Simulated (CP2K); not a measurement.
# C2HF2 (SMILES F/[C]=C\F) at USCS-MP2/Ahlrichs-pVDZ (lebedev grid 302, ngrids 5, radial grid 75)

What is the energy difference between two shapes of C2HF2 at USCS-MP2/Ahlrichs-pVDZ (lebedev grid 302, ngrids 5, radial grid 75)? 

Program for the calculation: CP2K 2026.2.

1 further run of the same task is left out (set aside as unsound or not needed).

### Step 1. The molecule

The species is C2HF2 (5 atoms), meant as a doublet with charge 0. As SMILES, `F/[C]=C\F`. Geometry: relaxed at PBE0-D4/def2-TZVP.

Bond lengths: F1–C2 1.295 Å, C2–C3 1.313 Å, C3–F4 1.341 Å, C3–H5 1.080 Å. Angles: F1–C2–C3 131.7°, C2–C3–F4 122.5°, C2–C3–H5 122.5°, F4–C3–H5 115.0°.

### Step 2. A single-point energy at USCS-MP2/Ahlrichs-pVDZ (lebedev grid 302, ngrids 5, radial grid 75)

calc.inp reads:

```
&GLOBAL
  PROJECT_NAME calc
  RUN_TYPE ENERGY
  PRINT_LEVEL MEDIUM
&END GLOBAL

&FORCE_EVAL
  METHOD QUICKSTEP
  &DFT
    BASIS_SET_FILE_NAME EMSL_BASIS_SETS
    POTENTIAL_FILE_NAME POTENTIAL
    MULTIPLICITY 2
    LSD T
    ! Quickstep
    &QS
      METHOD GAPW
      EPS_DEFAULT 1.0E-10
    &END QS
    ! plane-wave cutoff in Ry
    &MGRID
      CUTOFF 250
      REL_CUTOFF 60
      NGRIDS 5
    &END MGRID
    ! cluster boundary conditions
    &POISSON
      PERIODIC NONE
      POISSON_SOLVER WAVELET
    &END POISSON
    ! SCF settings
    &SCF
      SCF_GUESS ATOMIC
      EPS_SCF 1.0E-06
      MAX_SCF 100
      ADDED_MOS 10
      &DIAGONALIZATION
        ALGORITHM STANDARD
      &END DIAGONALIZATION
      &MIXING
        METHOD DIRECT_P_MIXING
        ALPHA 0.4
      &END MIXING
    &END SCF
    ! functional
    &XC
      &XC_FUNCTIONAL NONE
      &END XC_FUNCTIONAL
      &HF
        FRACTION 1
        &SCREENING
          EPS_SCHWARZ 1.0E-09
        &END SCREENING
        &MEMORY
          MAX_MEMORY 1050
        &END MEMORY
      &END HF
      &WF_CORRELATION
        &MP2
          METHOD DIRECT_CANONICAL
        &END MP2
        SCALE_S 1.2
        SCALE_T 0.333333
        MEMORY 900
      &END WF_CORRELATION
    &END XC
    ! extra output
    &PRINT
      &MOMENTS
        PERIODIC F
        REFERENCE COM
        MAX_MOMENT 1
      &END MOMENTS
      &MO ON
        ENERGIES T
        OCCUPATION_NUMBERS T
        NDIGITS 6
        &EACH
          QS_SCF 0
        &END EACH
        ADD_LAST NUMERIC
      &END MO
      &HIRSHFELD OFF
      &END HIRSHFELD
    &END PRINT
  &END DFT
  ! atoms, cell and kinds
  &SUBSYS
    ! vacuum box
    &CELL
      ABC 9.8 9.8 9.8
      PERIODIC NONE
    &END CELL
    &COORD
      UNIT bohr
      F     -1.9830786     0.8995096    -2.8085110
      C     -0.1965315    -0.3407176    -1.6879034
      C      0.5935630    -0.3308910     0.6638608
      F     -0.4573137     1.1330798     2.4466284
      H      2.1374692    -1.5002536     1.3076905
    &END COORD
    &TOPOLOGY
      &CENTER_COORDINATES
      &END CENTER_COORDINATES
    &END TOPOLOGY
    &KIND F
      BASIS_SET Ahlrichs-pVDZ
      POTENTIAL ALL
      LEBEDEV_GRID 302
      RADIAL_GRID 75
    &END KIND
    &KIND C
      BASIS_SET Ahlrichs-pVDZ
      POTENTIAL ALL
      LEBEDEV_GRID 302
      RADIAL_GRID 75
    &END KIND
    &KIND H
      BASIS_SET Ahlrichs-pVDZ
      POTENTIAL ALL
      LEBEDEV_GRID 302
      RADIAL_GRID 75
    &END KIND
  &END SUBSYS
&END FORCE_EVAL
```

Started as:

```console
OMP_NUM_THREADS=1 cp2k.psmp -i calc.inp -o calc.out
```

The program printed:

```text
CP2K| version string:                                       CP2K version 2026.2
[...]
 GLOBAL| Method name                                                        CP2K
[...]
 GLOBAL| Run type                                                         ENERGY
[...]
 DFT| Spin unrestricted (spin-polarized) Kohn-Sham calculation               UKS
 DFT| Multiplicity                                                             2
[...]
 DFT| Charge                                                                   0
[...]
 QS| Method:                                                                GAPW
[...]
 QS| Density cutoff [a.u.]:                                                125.0
[...]
 QS| Relative density cutoff [a.u.]:                                        30.0
[...]
                             - Atoms:                                          5
[...]
                             - Spherical basis functions:                     61
[...]
 Number of electrons:                                                         16
[...]
     1 P_Mix/Diag. 0.40E+00    1.8     0.19245132      -275.7212472614 -2.76E+02
[...]
    22 DIIS/Diag.  0.16E-05    0.5     0.00000083      -274.8549824868 -3.13E-11
  *** SCF run converged in    22 steps ***
[...]
  Overlap energy of the core charge distribution:               0.00000836237153
  Self energy of the core charge distribution:               -268.76274656656818
  Core Hamiltonian energy:                                    -23.46951330725641
  Hartree energy:                                              63.91453271311727
  Exchange-correlation energy:                                  0.00000000000000
  Hartree-Fock Exchange energy:                               -30.84898745159314
[...]
  Ideal and single determinant S**2 :                    0.750000       0.950351
[...]
                     Mulliken Population Analysis
 #  Atom  Element  Kind  Atomic population (alpha,beta) Net charge  Spin moment
       1     F        1         4.650584     4.603826    -0.254410     0.046758
       2     C        2         3.620254     2.114281     0.265465     1.505973
       3     C        2         2.573661     3.197196     0.229143    -0.623535
       4     F        1         4.674882     4.647940    -0.322822     0.026943
       5     H        3         0.480618     0.436757     0.082624     0.043861
 # Total charge and spin       16.000000    15.000000    -0.000000     1.000000
[...]
  Dipole moment [Debye]
    X=  0.1423421E+01 Y= -0.1318469E+01 Z= -0.2055095E+00  Total=      1.9510828
[...]
 ENERGY| Total FORCE_EVAL ( QS ) energy [hartree]           -275.424303382101868
[...]
```

It took 17 s on 1 thread of Arm Neoverse V1, shared host; peak memory 0.44 GiB.

### Step 3. The distorted shape at the same level

molecule.inp reads:

```
&GLOBAL
   PROJECT_NAME molecule
   RUN_TYPE ENERGY
   PRINT_LEVEL MEDIUM
&END GLOBAL
&FORCE_EVAL
   METHOD QS
   &DFT
      BASIS_SET_FILE_NAME EMSL_BASIS_SETS
      POTENTIAL_FILE_NAME POTENTIAL
      MULTIPLICITY 2
      UKS T
      # Quickstep
      &QS
         METHOD GAPW
         EPS_DEFAULT 1.0E-10
      &END QS
      &MGRID
         CUTOFF 250
         REL_CUTOFF 60
         NGRIDS 5
      &END MGRID
      # no periodic images
      &POISSON
         PERIODIC NONE
         POISSON_SOLVER WAVELET
      &END POISSON
      # SCF settings
      &SCF
         SCF_GUESS ATOMIC
         EPS_SCF 1.0E-06
         MAX_SCF 100
         ADDED_MOS 10
         &DIAGONALIZATION
            ALGORITHM STANDARD
         &END DIAGONALIZATION
         &MIXING
            METHOD DIRECT_P_MIXING
            ALPHA 0.4
         &END MIXING
      &END SCF
      &XC
         &XC_FUNCTIONAL NONE
         &END XC_FUNCTIONAL
         &HF
            FRACTION 1
            &SCREENING
               EPS_SCHWARZ 1.0E-09
            &END SCREENING
            &MEMORY
               MAX_MEMORY 1050
            &END MEMORY
         &END HF
         # correlation from orbitals
         &WF_CORRELATION
            &MP2
               METHOD DIRECT_CANONICAL
            &END MP2
            SCALE_S 1.2
            SCALE_T 0.333333
            MEMORY 900
         &END WF_CORRELATION
      &END XC
      &PRINT
         &MOMENTS
            PERIODIC F
            REFERENCE COM
            MAX_MOMENT 1
         &END MOMENTS
         &MO ON
            ENERGIES T
            OCCUPATION_NUMBERS T
            NDIGITS 6
            &EACH
               QS_SCF 0
            &END EACH
            ADD_LAST NUMERIC
         &END MO
         &HIRSHFELD OFF
         &END HIRSHFELD
      &END PRINT
   &END DFT
   # atoms, cell and kinds
   &SUBSYS
      &CELL
         ABC 9.8 9.8 9.8
         PERIODIC NONE
      &END CELL
      &COORD
         UNIT bohr
         F     -1.9375419     0.8582475    -2.8574416
         C     -0.2529606    -0.3869630    -1.6808301
         C      0.6142139    -0.3254921     0.6904455
         F     -0.5238189     1.1068523     2.4143935
         H      2.1121677    -1.4749180     1.2577828
      &END COORD
      &TOPOLOGY
         &CENTER_COORDINATES
         &END CENTER_COORDINATES
      &END TOPOLOGY
      &KIND F
         BASIS_SET Ahlrichs-pVDZ
         POTENTIAL ALL
         LEBEDEV_GRID 302
         RADIAL_GRID 75
      &END KIND
      &KIND C
         BASIS_SET Ahlrichs-pVDZ
         POTENTIAL ALL
         LEBEDEV_GRID 302
         RADIAL_GRID 75
      &END KIND
      &KIND H
         BASIS_SET Ahlrichs-pVDZ
         POTENTIAL ALL
         LEBEDEV_GRID 302
         RADIAL_GRID 75
      &END KIND
   &END SUBSYS
&END FORCE_EVAL
```

Started as:

```console
OMP_NUM_THREADS=1 cp2k.psmp -i molecule.inp > molecule.out 2>&1
```

The program printed:

```text
CP2K| version string:                                       CP2K version 2026.2
[...]
 GLOBAL| Method name                                                        CP2K
[...]
 GLOBAL| Run type                                                         ENERGY
[...]
 DFT| Spin unrestricted (spin-polarized) Kohn-Sham calculation               UKS
 DFT| Multiplicity                                                             2
[...]
 DFT| Charge                                                                   0
[...]
 QS| Method:                                                                GAPW
[...]
 QS| Density cutoff [a.u.]:                                                125.0
[...]
 QS| Relative density cutoff [a.u.]:                                        30.0
[...]
                             - Atoms:                                          5
[...]
                             - Spherical basis functions:                     61
[...]
 Number of electrons:                                                         16
[...]
     1 P_Mix/Diag. 0.40E+00    1.8     0.19518440      -275.7790196333 -2.76E+02
[...]
    25 DIIS/Diag.  0.74E-06    0.6     0.00000080      -274.8530609572 -2.47E-11
  *** SCF run converged in    25 steps ***
[...]
  Overlap energy of the core charge distribution:               0.00000737620767
  Self energy of the core charge distribution:               -268.76274656656818
  Core Hamiltonian energy:                                    -23.38703955348117
  Hartree energy:                                              63.83713003340520
  Exchange-correlation energy:                                  0.00000000000000
  Hartree-Fock Exchange energy:                               -30.87285652578018
[...]
  Ideal and single determinant S**2 :                    0.750000       0.991890
[...]
                     Mulliken Population Analysis
 #  Atom  Element  Kind  Atomic population (alpha,beta) Net charge  Spin moment
       1     F        1         4.641110     4.590612    -0.231722     0.050498
       2     C        2         3.657832     2.102452     0.239716     1.555379
       3     C        2         2.541718     3.216272     0.242010    -0.674553
       4     F        1         4.670202     4.646800    -0.317001     0.023402
       5     H        3         0.489138     0.443864     0.066998     0.045274
 # Total charge and spin       16.000000    15.000000    -0.000000     1.000000
[...]
  Dipole moment [Debye]
    X=  0.1340753E+01 Y= -0.1227658E+01 Z= -0.1899957E+00  Total=      1.8278022
[...]
 ENERGY| Total FORCE_EVAL ( QS ) energy [hartree]           -275.419216666935824
[...]
```

Wall time 19 s (1 thread of Arm Neoverse V1, shared host); peak memory 0.44 GiB.

### Step 4. Results

At USCS-MP2/Ahlrichs-pVDZ (lebedev grid 302, ngrids 5, radial grid 75):

| quantity | value |
| --- | --- |
| first shape: total energy | -275.42430 Eh |
| first shape: dipole moment (of the density that the program reports) | 1.95 D |
| first shape: HOMO energy (Hartree–Fock orbitals) (highest over α and β) | -11.05 eV |
| first shape: LUMO energy (Hartree–Fock orbitals) (lowest over α and β) | 2.31 eV |
| first shape: correlation energy | -569.3 mEh |
| first shape: ⟨S²⟩ of the reference determinant | 0.950 |
| distorted shape: total energy | -275.41922 Eh |
| distorted shape: dipole moment (of the density that the program reports) | 1.83 D |
| distorted shape: HOMO energy (Hartree–Fock orbitals) (highest over α and β) | -10.87 eV |
| distorted shape: LUMO energy (Hartree–Fock orbitals) (lowest over α and β) | 2.59 eV |
| distorted shape: correlation energy | -566.2 mEh |
| distorted shape: ⟨S²⟩ of the reference determinant | 0.992 |
| energy change with the atoms displaced | 0.138 eV |

**Reading.** With the atoms displaced the energy rises by 0.14 eV (3.2 kcal/mol). The first shape isn't relaxed at this level, so the change isn't measured from a minimum. ⟨S²⟩ (first shape) is 0.95 where a pure doublet has 0.75: the reference is spin-contaminated. ⟨S²⟩ (distorted shape) is 0.99 where a pure doublet has 0.75: the reference is spin-contaminated.
